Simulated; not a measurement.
Species: acetic acid, C₂H₄O₂ (charge 0, singlet). 
Coordinates optimised at B3LYP-D3(BJ)/def2-TZVP:
```xyz
8

C     -0.0002     0.1555     0.0020
O      0.1796     1.3444     0.0215
O     -1.2408    -0.3915    -0.0081
H     -1.8728     0.3444     0.0037
C      1.0672    -0.8999    -0.0128
H      2.0452    -0.4283    -0.0186
H      0.9651    -1.5397     0.8649
H      0.9497    -1.5333    -0.8929
```
Charge 0, spin multiplicity 1.

Computed values are from the program. Valence correlation only, unless marked. UHF or UKS for open shells. No spin-orbit coupling. Non-relativistic. CBS(X,Y): correlation extrapolated as X^-3; Hartree-Fock from the larger set. [CCSD(T)-MP2]/basis is that difference in the basis named.

### Question
What is the dipole moment at CCSD(T)/aug-cc-pVDZ?

### Answer
1.66 D.

### Question
What is the atomisation energy De at RI-MP2/CBS(aug-cc-pVTZ,aug-cc-pVQZ)+[CCSD(T)-MP2]/aug-cc-pVTZ?

### Answer
3358.0 kJ/mol.

### Question
What is the T1 diagnostic at CCSD/aug-cc-pVTZ?

### Answer
0.015.

### Question
What is the total energy at RI-MP2/CBS(aug-cc-pVTZ,aug-cc-pVQZ)+[CCSD(T)-MP2]/aug-cc-pVTZ?

### Answer
-228.8732 Eh.
